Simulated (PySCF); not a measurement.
# [C5H5]+ (SMILES c1c2[c+]1CC2): levels of theory compared

Wanted: a comparison of 6 runs (HF/def2-SVP, B3LYP/6-31G*, CAM-B3LYP/def2-SVP, PBE0/def2-SVP, r2SCAN/6-311+G**, CCSD(T)/6-31+G*) of [C5H5]+. The job is set up through a Python script.

The results are computed with PySCF 2.14.0.

## 1. The structure to begin with

The species is [C5H5]+ (10 atoms), meant as a singlet with charge +1. As SMILES, `c1c2[c+]1CC2`. Geometry: relaxed at GFN2-xTB.

Bond lengths: C1–C2 1.349 Å, C1–C3 1.348 Å, C3–C4 1.482 Å, C2–C5 1.482 Å, C4–C5 1.511 Å, C1–H6 1.068 Å, C4–H7 1.093 Å, C4–H8 1.093 Å, C5–H9 1.093 Å, C5–H10 1.093 Å. Some angles: C1–C2–C5 139.5°, C2–C1–C3 75.5°, C1–C3–C4 139.5°, C3–C4–C5 92.7°, C2–C5–C4 92.7°, C2–C1–H6 142.1°, C3–C1–H6 142.3°, C3–C4–H7 110.7°, C3–C4–H8 110.9°, C5–C4–H7 117.3°. A long bond or contact: C2–C3 1.652 Å.

## 2. Energy and gradient at HF/def2-SVP (run 1)

The input, job.py:

```python
from pyscf import gto, scf

mol = gto.M(
    atom='''
C     -1.505840     0.612640     0.771400
C     -0.277380     1.001470     0.373380
C     -0.950450    -0.502290     0.254910
C      0.317840    -0.942480    -0.373600
C      0.932270     0.433520    -0.267700
H     -2.398240     0.977760     1.230080
H      0.779510    -1.744280     0.208960
H      0.139060    -1.340550    -1.375730
H      1.805850     0.547880     0.379380
H      1.157380     0.956310    -1.201070
''',
    basis='def2-svp',
    verbose=3,
    spin=0,
    max_memory=1860,
    charge=1,
)

myscf = scf.RHF(mol)
myscf.conv_tol = 1e-10
myscf.kernel()
if not myscf.converged:
    myscf = myscf.newton().run(myscf.mo_coeff, myscf.mo_occ)

e_tot = myscf.e_tot
print('Final energy', e_tot)
grad = myscf.nuc_grad_method().kernel()
myscf.analyze()
```

Run with:

```bash
$ OMP_NUM_THREADS=1 python job.py
```

Standard output:

```text
converged SCF energy = -191.647423986042
[... 20 lines left out ...]
MO #11  energy= -0.893398836557144 occ= 2
[... 11 lines left out ...]
MO #23  energy= 0.0492495088052349 occ= 0
[... 11 lines left out ...]
MO #35  energy= 0.472977537511051  occ= 0
[... 11 lines left out ...]
MO #47  energy= 0.695637868047028  occ= 0
[... 11 lines left out ...]
MO #59  energy= 1.39256890504105   occ= 0
[... 11 lines left out ...]
MO #71  energy= 1.91085071862616   occ= 0
[... 11 lines left out ...]
MO #83  energy= 2.50211448826317   occ= 0
[... 11 lines left out ...]
MO #95  energy= 3.38753822103547   occ= 0
[... 12 lines left out ...]
WARN: System has nonzero charge 1; the dipole moment is origin-dependent.
Location of origin: [0. 0. 0.]

Dipole moment(X, Y, Z, Debye): -0.91210,  0.37197,  0.46788
```

Run time: 20 s. Hardware: 1 thread of Intel Xeon at 2.50GHz (Skylake/Cascade Lake), shared host; peak memory 0.2 GiB.

## 3. Energy and forces at B3LYP/6-31G(d) (Cartesian functions) (run 2)

The input, run.py:

```python
from pyscf import gto, dft

mol = gto.M(
    atom=[
    ('C', (-1.505840, 0.612640, 0.771400)),
    ('C', (-0.277380, 1.001470, 0.373380)),
    ('C', (-0.950450, -0.502290, 0.254910)),
    ('C', (0.317840, -0.942480, -0.373600)),
    ('C', (0.932270, 0.433520, -0.267700)),
    ('H', (-2.398240, 0.977760, 1.230080)),
    ('H', (0.779510, -1.744280, 0.208960)),
    ('H', (0.139060, -1.340550, -1.375730)),
    ('H', (1.805850, 0.547880, 0.379380)),
    ('H', (1.157380, 0.956310, -1.201070)),
],
    max_memory=1860,
    cart=True,
    verbose=3,
    charge=1,
    basis='6-31g*',
    spin=0,
)

mf = dft.RKS(mol)
mf.xc = 'b3lyp'
mf.conv_tol = 1e-10
mf.grids.level = 5
mf.kernel()
if not mf.converged:
    mf = mf.newton().run(mf.mo_coeff, mf.mo_occ)

etot = mf.e_tot
print('Final energy', etot)
grad = mf.nuc_grad_method().kernel()
mf.analyze()
```

Run with:

```bash
$ OMP_NUM_THREADS=1 python run.py
```

Standard output:

```text
converged SCF energy = -193.074331536171
[... 14 lines left out ...]
MO #5   energy= -10.44377267295    occ= 2
[... 9 lines left out ...]
MO #15  energy= -0.603112752255607 occ= 2
[... 9 lines left out ...]
MO #25  energy= -0.0276501362554056 occ= 0
[... 9 lines left out ...]
MO #35  energy= 0.330579632257389  occ= 0
[... 9 lines left out ...]
MO #45  energy= 0.621993470791645  occ= 0
[... 9 lines left out ...]
MO #55  energy= 1.05099769689547   occ= 0
[... 9 lines left out ...]
MO #65  energy= 1.74350821299321   occ= 0
[... 9 lines left out ...]
MO #75  energy= 2.2035875894486    occ= 0
[... 9 lines left out ...]
MO #85  energy= 4.37635905171678   occ= 0
[... 12 lines left out ...]
WARN: System has nonzero charge 1; the dipole moment is origin-dependent.
Location of origin: [0. 0. 0.]

Dipole moment(X, Y, Z, Debye): -0.92632,  0.37789,  0.47536
```

Run time: 38 s. Hardware: 1 thread of Intel Xeon at 2.50GHz (Skylake/Cascade Lake), shared host; peak memory 0.86 GiB.

Run 3 isn't shown in full; the table further down has it.

## 4. Energy and gradient at PBE0/def2-SVP (run 4)

The input, job.py:

```python
# c1c2[c+]1CC2
from pyscf import gto, dft

mol = gto.Mole()
mol.atom = '''
C     -2.845625     1.157722     1.457735
C     -0.524172     1.892504     0.705586
C     -1.796090    -0.949191     0.481710
C      0.600631    -1.781029    -0.706002
C      1.761735     0.819234    -0.505880
H     -4.532017     1.847699     2.324514
H      1.473060    -3.296211     0.394877
H      0.262785    -2.533272    -2.599753
H      3.412562     1.035343     0.716924
H      2.187131     1.807164    -2.269693
'''
mol.basis = 'def2-svp'
mol.max_memory = 1860
mol.charge = 1
mol.spin = 0
mol.verbose = 4
mol.unit = 'bohr'
mol.build()

calc0 = dft.RKS(mol)
calc0.xc = 'pbe0'
calc0.conv_tol = 1e-10
calc0.grids.level = 5
calc0.kernel()
if not calc0.converged:
    calc0 = calc0.newton().run(calc0.mo_coeff, calc0.mo_occ)

etot = calc0.e_tot
print(f'total energy: {etot:.8f} hartree')
grad = calc0.nuc_grad_method().kernel()
calc0.analyze()
```

Run with:

```bash
$ OMP_NUM_THREADS=1 python job.py
```

Standard output:

```text
PySCF version 2.14.0

[... 105 lines left out ...]
MO #4   energy= -10.4925610095771  occ= 2
[... 12 lines left out ...]
MO #17  energy= -0.48599998759174  occ= 2
[... 12 lines left out ...]
MO #30  energy= 0.133083971843216  occ= 0
[... 12 lines left out ...]
MO #43  energy= 0.44047578060811   occ= 0
[... 12 lines left out ...]
MO #56  energy= 0.955120633786535  occ= 0
[... 12 lines left out ...]
MO #69  energy= 1.58176570641882   occ= 0
[... 12 lines left out ...]
MO #82  energy= 2.08514810500481   occ= 0
[... 12 lines left out ...]
MO #95  energy= 3.04186319692293   occ= 0
[... 109 lines left out ...]
WARN: System has nonzero charge 1; the dipole moment is origin-dependent.
Location of origin: [0. 0. 0.]

Dipole moment(X, Y, Z, Debye): -0.82729,  0.33764,  0.42478
```

Wall time 62 s (1 thread of Intel Xeon at 2.50GHz (Skylake/Cascade Lake), shared host); peak memory 0.96 GiB.

Run 5 isn't shown in full; the table further down has it.

## 5. The energy at CCSD(T)/6-31+G(d) (spherical functions) (run 6)

The input, calc.py:

```python
# c1c2[c+]1CC2
from pyscf import gto, cc

mol = gto.M(
    atom='''
C     -2.845625     1.157722     1.457735
C     -0.524172     1.892504     0.705586
C     -1.796090    -0.949191     0.481710
C      0.600631    -1.781029    -0.706002
C      1.761735     0.819234    -0.505880
H     -4.532017     1.847699     2.324514
H      1.473060    -3.296211     0.394877
H      0.262785    -2.533272    -2.599753
H      3.412562     1.035343     0.716924
H      2.187131     1.807164    -2.269693
''',
    basis='6-31+g*',
    verbose=4,
    max_memory=1860,
    charge=1,
    unit='bohr',
    spin=0,
)

calc0 = mol.RHF()
calc0.conv_tol = 1e-10
calc0.kernel()
if not calc0.converged:
    calc0 = calc0.newton().run(calc0.mo_coeff, calc0.mo_occ)

mycc = cc.CCSD(calc0, frozen=5)
mycc.kernel()
e_t = mycc.ccsd_t()
e_tot = mycc.e_tot + e_t
print('E = %.10f Eh' % e_tot)
calc0.analyze()
```

Run with:

```bash
$ OMP_NUM_THREADS=1 python calc.py
```

Standard output:

```text
PySCF version 2.14.0

[... 101 lines left out ...]
Nuclear Repulsion Energy =             150.734460690779599
[... 14 lines left out ...]
MO #9   energy= -1.00871318941019  occ= 2
[... 12 lines left out ...]
MO #22  energy= -0.0484316873604991 occ= 0
[... 12 lines left out ...]
MO #35  energy= 0.0745657114814913 occ= 0
[... 12 lines left out ...]
MO #48  energy= 0.32854972662247   occ= 0
[... 12 lines left out ...]
MO #61  energy= 0.769287513562251  occ= 0
[... 12 lines left out ...]
MO #74  energy= 1.28911306342106   occ= 0
[... 12 lines left out ...]
MO #87  energy= 2.18945234000394   occ= 0
[... 12 lines left out ...]
MO #100 energy= 3.21286222091687   occ= 0
[... 114 lines left out ...]
WARN: System has nonzero charge 1; the dipole moment is origin-dependent.
Location of origin: [0. 0. 0.]

Dipole moment(X, Y, Z, Debye): -0.92748,  0.37824,  0.47567
```

Wall time 63 s (1 thread of Intel Xeon at 2.50GHz (Skylake/Cascade Lake), shared host); peak memory 0.67 GiB.

## 6. Overview of the runs

```
run                                  level  Cartesian functions  integration grid  energy (Eh)  HOMO energy (eV)  LUMO energy (eV)  HOMO–LUMO gap (eV)  wall time
  1                            HF/def2-SVP                   no                 –  -191.647424            -15.81             -3.75               12.06       20 s
  2     B3LYP/6-31G* (Cartesian functions)                  yes                 5  -193.074332            -12.82             -8.08                4.74       38 s
  3                     CAM-B3LYP/def2-SVP                   no                 5  -192.803342            -14.51             -6.84                7.68       77 s
  4                          PBE0/def2-SVP                   no                 5  -192.694796            -13.22             -8.12                5.11       62 s
  5                       r2SCAN/6-311+G**                   no                 5  -193.001664            -12.16             -8.84                3.32    2.9 min
  6  CCSD(T)/6-31+G* (spherical functions)                   no                 –  -192.488329            -15.67             -3.67               12.00       63 s
```

## 7. What came out

```
                                          quantity          value
                               run 6: total energy  -192.48833 Eh
        run 6: HOMO energy (Hartree–Fock orbitals)      -15.67 eV
        run 6: LUMO energy (Hartree–Fock orbitals)       -3.67 eV
      run 6: HOMO–LUMO gap (Hartree–Fock orbitals)       12.00 eV
run 6: correlation energy (5 core orbitals frozen)     -688.7 mEh
                             run 6: (T) correction     -31.85 mEh
                              run 6: T1 diagnostic          0.016
```

What this shows: Over runs 1, 2, 3, 4, 5 the HOMO–LUMO gap runs from 3.32 eV (r2SCAN/6-311+G**) to 12.06 eV (HF/def2-SVP). The two ends differ in method and basis. Totals of different functionals can't be ranked against each other. All runs together took 7.3 min, the longest 2.9 min.
